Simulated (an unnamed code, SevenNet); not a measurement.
For α-phase B, the machine-learned potential SevenNet-0 (trained on PBE and PBE+U data) gives:

* **lattice parameter a**: 4.893 Å
* **lattice parameter c**: 12.522 Å

Problem. What does r²SCAN (unnamed code, plane waves, PAW) give for the same quantities?

Solution. 
- lattice constant a: 4.899 Å (grows by 0.1 %)
- lattice parameter c: 12.512 Å (decreases by 0.1 %)

Changes are worked out from the printed values.

Unless a cell is named, each level is at its own relaxed cell (SevenNet-0 7.21, r²SCAN 7.22 Å³/atom).

The unnamed code's density-functional and Hartree–Fock values are scalar-relativistic unless marked +SOC, with PAW data made under PBE.
